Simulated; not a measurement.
Two structures of C2H5F2 (charge -1), closed shell, reached by relaxing down either side of one saddle point (PBE0-D4/def2-TZVPD). Energies are electronic, without zero-point energy. Basis: def2-TZVPPD and def2-QZVPPD; cores frozen in the correlated methods. Extrapolation: Hartree–Fock as exp(−7.88 √X), correlation as X^−2.97. First:

F1  (-1.996, -0.391, -0.598)
C2  (-0.765, -0.441, 0.111)
C3  (0.262, 0.489, -0.433)
F4  (2.336, -0.097, 1.347)
H5  (-0.428, -1.480, 0.060)
H6  (-1.004, -0.205, 1.152)
H7  (0.497, 0.247, -1.475)
H8  (1.182, 0.350, 0.215)
H9  (-0.082, 1.528, -0.379)
(Å)

Second:

F1  (-2.044, -0.312, -1.735)
C2  (0.206, -0.425, 0.755)
C3  (0.262, 0.523, -0.391)
F4  (1.282, -0.260, 1.669)
H5  (0.253, -1.463, 0.415)
H6  (-0.710, -0.293, 1.337)
H7  (-0.642, 0.286, -1.035)
H8  (1.181, 0.384, -0.970)
H9  (0.214, 1.560, -0.045)
(Å)

Task: Which bonds change from the first to the second?

Result: [C₂H₅F ([CH3][CH2][F]) + F]⁻ → [C₂H₅F ([CH3][CH2][F]) + F]⁻; bonds formed: C2–F4; bonds broken: F1–C2.

Task: Give the saddle point's structure and its height above each. (An estimate is asked for; the value comes from the calculation.)

Result: The calculation gives: 71.7 kJ/mol above the first and 71.7 kJ/mol above the second (CCSD(T) at an estimated basis limit (MP2 extrapolated from triple and quadruple zeta, plus CCSD(T) − MP2 in triple zeta)).
F1  (-1.875, -0.447, -0.470)
C2  (-0.229, -0.440, 0.393)
C3  (0.333, 0.599, -0.524)
F4  (1.280, -0.646, 1.436)
H5  (-0.151, -1.483, 0.151)
H6  (-0.753, -0.155, 1.286)
H7  (0.297, 0.245, -1.556)
H8  (1.364, 0.818, -0.243)
H9  (-0.267, 1.509, -0.471)
(Å)

The T1 diagnostic stays at or below 0.019.

Labels in which every atom is bracketed show which atoms are joined, not bond orders.

For scale, one of the runs: CCSD(T)/def2-TZVPPD, 239 basis functions (an equivalent command: `dft run in.yaml --threads 4`). Hardware: 4 CPU threads, shared host. Wall time 110 s; peak host memory 4.9 GiB.
